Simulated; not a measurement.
The input, for the program:

```yaml
crystal:
  periodic: [false, false, false]
  atoms:
    - {symbol: Si, position_ang: [0.000000, 0.000000, 0.000000]}
    - {symbol: Si, position_ang: [0.000000, 0.000000, 3.220000]}
basis:
  gaussian: {orbitals: 6-31G}
magnetization: {spin_polarized: false}
correlation: {method: bccd_t, electrons: outside_noble_gas}
```

```sh
$ dft run in.yaml --threads 1 --pin off --events-out ev --progress --plain --max-ram 2393MiB
```

The program prints:

```
280 factors; integrals over basis functions are off by at most 1.2e-4 eV
mean field evaluation 1: about -15716.4980 eV, gradient 2.9e0 eV
mean field evaluation 2: about -15716.4988 eV, gradient 2.9e0 eV
mean field evaluation 4: about -15716.5797 eV, gradient 1.3e-1 eV
mean field evaluation 8: about -15716.5797 eV, gradient 3.4e-5 eV
mean field evaluation 16: about -15716.6519 eV, gradient 6.8e-2 eV
mean field evaluation 32: about -15716.6452 eV, gradient 5.6e-2 eV
mean field evaluation 64: about -15716.5797 eV, gradient 2.8e-6 eV
mean field evaluation 96: about -15716.5657 eV, gradient 8.6e-1 eV
mean field evaluation 128: about -15716.5797 eV, gradient 7.9e-5 eV
mean field evaluation 160: about -15715.1287 eV, gradient 4.7e-4 eV
...
mean field -15716.65169616 eV, -577.5762967047 hartree, gradient 2.4e-6 eV, S^2 0.000000; 16 other end points of the search recorded, 0 dependent functions left out; unrestricted orbitals would lower it
...
determinant -15716.65169616 eV, -577.5762967047 hartree, with singles and doubles -15720.58228126 eV, -577.7207430429 hartree
determinant -15716.57974918 eV, -577.5736527020 hartree, with singles and doubles -15720.61449577 eV, -577.7219269042 hartree
determinant -15715.12868329 eV, -577.5203270140 hartree, with singles and doubles -15717.21583675 eV, -577.5970284888 hartree
determinant -15714.74011027 eV, -577.5060472192 hartree, with singles and doubles -15719.31151665 eV, -577.6740433048 hartree
determinant -15714.21358711 eV, -577.4866978499 hartree, with singles and doubles -15718.88928726 eV, -577.6585266610 hartree
determinant -15713.64002805 eV, -577.4656199432 hartree, with singles and doubles -15715.73336687 eV, -577.5425487260 hartree
determinant -15716.65169616 eV, -577.5762967047 hartree, with singles and doubles -15720.58349628 eV, -577.7207876939 hartree
determinant -15716.57974918 eV, -577.5736527020 hartree, with singles and doubles -15720.62292351 eV, -577.7222366179 hartree
unrestricted determinant -15718.95940753 eV, -577.6611035333 hartree, S^2 1.9064
10 core orbitals not correlated: weight in the atoms' cores, before any rotation towards them, 1.000 or more for the frozen orbitals, at most 0.000 for the correlated occupied ones
reference -15716.57974918 eV, -577.5736527020 hartree; 4, 4 occupied and 12, 12 virtual orbitals, 280 factors
second order -3.45362512 eV of doubles, -0.00000000 eV of singles
...
cycle   5  -4.02602510 eV  change   -2.8e-3 eV  update   4.6e-4
cycle   6  -4.02699670 eV  change   -9.7e-4 eV  update   1.7e-4
cycle   7  -4.02733626 eV  change   -3.4e-4 eV  update   7.1e-5
cycle   8  -4.02738052 eV  change   -4.4e-5 eV  update   2.9e-5
cycle   9  -4.02738436 eV  change   -3.8e-6 eV  update   1.6e-5
cycle  10  -4.02737412 eV  change    1.0e-5 eV  update   1.2e-5
cycle  11  -4.02738198 eV  change   -7.9e-6 eV  update   9.8e-6
cycle  12  -4.02737954 eV  change    2.4e-6 eV  update   6.9e-6
cycle  13  -4.02738062 eV  change   -1.1e-6 eV  update   3.2e-6
cycle  14  -4.02737923 eV  change    1.4e-6 eV  update   1.8e-6
perturbative correction -0.22335241 eV, -0.0082080497 hartree
WARN: these amplitudes may be one of several solutions (largest doubles amplitude 0.48, level shift 2.39 eV)
Total energy: -15720.83048082 eV, -577.7298642087 hartree
```

The determinant lies 0.07 eV above the lowest one of its kind in the log. The singles that turn the determinant into the Brueckner one have T1 = 0.027.

For the same geometry and basis full CI lies 84.2 meV lower. By full CI's occupations no single determinant describes the state well. The program flagged this run's energy as in doubt. The determinant fills πx and πy unequally, so it is a mixture of Σ and Δ. RHF is unstable: UHF (⟨S²⟩ = 1.91) lies 2.31 eV below the lowest RHF solution. Higher spins weren't run at this geometry and may lie near or lower.

Ran on 1 thread of Arm Neoverse V1, shared host: 2.8 s wall, 0.19 GiB peak host memory.
